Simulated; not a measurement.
Input file:

```yaml
crystal:
  periodic: [false, false, false]
  atoms:
    - {symbol: N, position_ang: [0.000000, 0.000000, 0.000000]}
    - {symbol: C, position_ang: [0.000000, 0.000000, 1.339482]}
basis:
  gaussian: {orbitals: aug-cc-pVDZ}
total_charge: 1
magnetization: {spin_polarized: false, initial_magnetization: 4}
correlation: {method: bccd, electrons: valence}
output: {forces: true}
```

```sh
$ dft run in.yaml --threads 1 --pin off --events-out ev --progress --plain --max-ram 2393MiB
```

The program prints:

```
470 factors; integrals over basis functions are off by at most 1.1e-3 eV
mean field evaluation 1: about -2493.3580 eV, gradient 1.1e1 eV
mean field evaluation 2: about -2493.3597 eV, gradient 1.1e1 eV
mean field evaluation 4: about -2494.2353 eV, gradient 3.8e0 eV
mean field evaluation 8: about -2494.4454 eV, gradient 3.2e-1 eV
mean field evaluation 16: about -2494.0332 eV, gradient 3.8e0 eV
mean field evaluation 32: about -2494.4499 eV, gradient 4.9e-4 eV
mean field evaluation 64: about -2489.4180 eV, gradient 9.2e-3 eV
mean field evaluation 96: about -2492.0184 eV, gradient 8.5e-2 eV
mean field evaluation 128: about -2491.0081 eV, gradient 9.5e-4 eV
mean field evaluation 160: about -2492.0183 eV, gradient 1.1e-1 eV
mean field evaluation 192: about -2491.0081 eV, gradient 5.1e-4 eV
mean field -2494.44987860 eV, -91.6693422397 hartree, gradient 2.6e-6 eV, S^2 6.000000; 5 other end points of the search recorded, 0 dependent functions left out
mean field evaluation 224: about -2494.1959 eV, gradient 2.3e0 eV
determinant -2494.44987860 eV, -91.6693422397 hartree, with singles and doubles -2499.22662435 eV, -91.8448844082 hartree
determinant -2492.01842863 eV, -91.5799881015 hartree, with singles and doubles -2497.21686070 eV, -91.7710269562 hartree
determinant -2491.00809101 eV, -91.5428588789 hartree, with singles and doubles -2495.94358664 eV, -91.7242349979 hartree
2 core orbitals not correlated: weight in the atoms' cores, before any rotation towards them, 1.000 or more for the frozen orbitals, at most 0.000 for the correlated occupied ones
reference -2494.44987860 eV, -91.6693422397 hartree; 6, 2 occupied and 38, 42 virtual orbitals, 470 factors
second order -3.86850020 eV of doubles, -0.09558959 eV of singles
cycle   1  -4.80164091 eV  change   -2.1e-1 eV  update   2.6e-2
cycle   2  -4.81171940 eV  change   -1.0e-2 eV  update   1.0e-2
cycle   3  -4.82086215 eV  change   -9.1e-3 eV  update   6.4e-3
cycle   4  -4.82436798 eV  change   -3.5e-3 eV  update   4.7e-3
cycle   5  -4.82709716 eV  change   -2.7e-3 eV  update   2.5e-3
cycle   6  -4.82539464 eV  change    1.7e-3 eV  update   9.0e-4
cycle   7  -4.82498979 eV  change    4.0e-4 eV  update   2.2e-4
cycle   8  -4.82494462 eV  change    4.5e-5 eV  update   7.8e-5
cycle   9  -4.82490742 eV  change    3.7e-5 eV  update   2.2e-5
cycle  10  -4.82490255 eV  change    4.9e-6 eV  update   7.5e-6
cycle  11  -4.82490211 eV  change    4.4e-7 eV  update   2.8e-6
cycle  12  -4.82490147 eV  change    6.4e-7 eV  update   1.1e-6
the calculation of the forces begins
Total energy: -2499.27478007 eV, -91.8466540982 hartree
Atom 0 at     0.000000     0.000000     0.000000 Å, force     0.000000     0.000000    -7.668741 eV/Å
Atom 1 at     0.000000     0.000000     1.339482 Å, force    -0.000000     0.000000     7.668742 eV/Å
Dipole moment:    -0.000000    -0.000000     0.306851 e Å
```

Forces (eV/Å):
```
N    0.000  0.000 -7.669
C    0.000  0.000  7.669
```

Ran on 1 thread of Arm Neoverse V1, shared host: 4.1 s wall, 0.2 GiB peak host memory.
